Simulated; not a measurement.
The input, for the program:

```yaml
crystal:
  periodic: [false, false, false]
  atoms:
    - {symbol: Si, position_ang: [0.000000, 0.068696, 2.125663]}
    - {symbol: P, position_ang: [0.000000, -0.166364, 0.000000]}
    - {symbol: Si, position_ang: [0.000000, 0.068696, -2.125663]}
    - {symbol: H, position_ang: [-0.000001, 1.283999, 0.000000]}
basis:
  gaussian: {orbitals: cc-pVDZ}
magnetization: {spin_polarized: false, initial_magnetization: 2}
correlation: {method: bccd_t, electrons: outside_noble_gas}
```

```sh
$ dft run in.yaml --threads 1 --pin off --events-out ev --progress --plain --max-ram 2393MiB
```

The program prints:

```
606 factors; integrals over basis functions are off by at most 1.4e-3 eV
mean field evaluation 1: about -25007.1678 eV, gradient 8.8e0 eV
mean field evaluation 2: about -25007.1967 eV, gradient 8.8e0 eV
mean field evaluation 4: about -25007.7142 eV, gradient 1.5e0 eV
mean field evaluation 8: about -25007.7304 eV, gradient 1.1e-3 eV
mean field evaluation 16: about -25007.7304 eV, gradient 4.1e-4 eV
mean field evaluation 32: about -25007.8591 eV, gradient 8.6e-1 eV
mean field evaluation 64: about -25008.1833 eV, gradient 1.3e-2 eV
mean field evaluation 96: about -25007.7304 eV, gradient 5.6e-4 eV
mean field evaluation 128: about -25006.9204 eV, gradient 4.2e-3 eV
mean field evaluation 160: about -25008.1824 eV, gradient 2.3e-1 eV
...
cycle   2  -9.06370127 eV  change    2.8e-3 eV  update   4.6e-3
cycle   3  -9.05988134 eV  change    3.8e-3 eV  update   2.9e-3
cycle   4  -9.06020135 eV  change   -3.2e-4 eV  update   1.5e-3
cycle   5  -9.06070977 eV  change   -5.1e-4 eV  update   6.0e-4
cycle   6  -9.06066010 eV  change    5.0e-5 eV  update   2.2e-4
cycle   7  -9.06065362 eV  change    6.5e-6 eV  update   9.4e-5
cycle   8  -9.06062362 eV  change    3.0e-5 eV  update   3.9e-5
cycle   9  -9.06063346 eV  change   -9.8e-6 eV  update   1.9e-5
cycle  10  -9.06063471 eV  change   -1.2e-6 eV  update   1.1e-5
cycle  11  -9.06063393 eV  change    7.8e-7 eV  update   6.4e-6
perturbative correction -0.57968347 eV, -0.0213029747 hartree
WARN: these amplitudes may be one of several solutions (largest doubles amplitude 0.12, level shift 2.56 eV)
Total energy: -25017.37075797 eV, -919.3714179724 hartree
```

Ran on 1 thread of Arm Neoverse V1, shared host: 29 s wall, 0.21 GiB peak host memory.
